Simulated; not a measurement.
The cluster C₆H₄. Total charge 0; singlet. Geometry relaxed at B3LYP-D4/def2-SVP.

```xyz
10

C    -0.836   -0.513    0.561
C    -0.895   -0.410   -0.820
C     0.505    0.180    0.995
C     0.267    0.269   -1.256
C    -0.390   -0.393    1.833
C     1.106    0.623   -0.172
H     0.490    0.494   -2.305
H    -0.613   -0.618    2.881
H    -1.691   -0.784   -1.464
H     2.056    1.152   -0.252
```

The structure comes from a short search, and lower isomers may exist.

Problem. Estimate the harmonic wavenumbers at RKS B3LYP-D4/def2-SVP (unscaled). Is this a minimum?

Solution. 309, 505, 575, 590, 628, 797, 824, 825, 827, 905, 994, 1060, 1064, 1096, 1144, 1287, 1396, 1418, 1583, 1855, 3169, 3172, 3216, 3220 cm⁻¹. Yes, no mode is imaginary beyond noise. Zero-point energy 194.1 kJ/mol. Run time 92 s (4 threads of Arm Neoverse N1 on a shared host).
